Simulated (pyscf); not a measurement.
`[CH3][N]([CH3])[Ti]([NH2])([NH2])[NH2]` + `[NH3]` + `[NH3]` -> `[NH2][Ti]([NH2])([NH2])[NH2]` + `[CH3][NH][CH3]` + `[NH3]`, a multi-bond step (singlet surface; N–Ti, H–N, H–N broken, N–Ti, H–N, H–N formed). PySCF, gas phase, ωB97X-D3(BJ)/def2-SVP geometries. Energies in kcal/mol from the separated reactants.

Small-basis levels: PySCF, no dispersion term, spherical d functions. 

Question: In single points SVWN5/6-31G*+LANL2DZ puts the saddle at -26.6 kcal/mol and the reaction energy at +3.0 kcal/mol. Should these be trusted to within a few kcal/mol? Compare with ωB97M-D3(BJ)/def2-TZVP.

Answer: ωB97M-D3(BJ)/def2-TZVP gives ΔE‡ = 7.3 kcal/mol and ΔE = +2.1 kcal/mol. SVWN5/6-31G*+LANL2DZ lies 33.9 kcal/mol under it in the barrier and 0.9 kcal/mol over it in the reaction energy, so on this step it does not hold to within 3.0 kcal/mol. At SVWN5/6-31G*+LANL2DZ this geometry lies under the separated species of both sides, so its ΔE‡ is no barrier height from them; a barrier at that level would have to be counted from the adducts. ωB97M-D3(BJ)/def2-TZVP has limits of its own. On the reactant side the descent ends in an adduct with a N–Ti contact, 21.2 kcal/mol under the separated species and 26.9 kcal/mol under the saddle at ωB97X-D3(BJ)/def2-TZVP. On the product side the descent ends in an adduct with a N–Ti contact (not fully relaxed), 23.3 kcal/mol under the separated species and 25.4 kcal/mol under the saddle at ωB97X-D3(BJ)/def2-TZVP. What is counted as formed (N–Ti) is already present as a longer contact in the reactant adduct; forming that adduct is a step of its own. What is counted as broken (N–Ti) persists as a longer contact in the product adduct; parting that adduct is a step of its own. H₃C–NH–CH₃ lies 7.8 kcal/mol over its isomer H₃C–CH₂–NH₂ (electronic energy, ωB97M-D3(BJ)/def2-TZVP). This is the saddle that the search found; another between the same sides may lie lower.
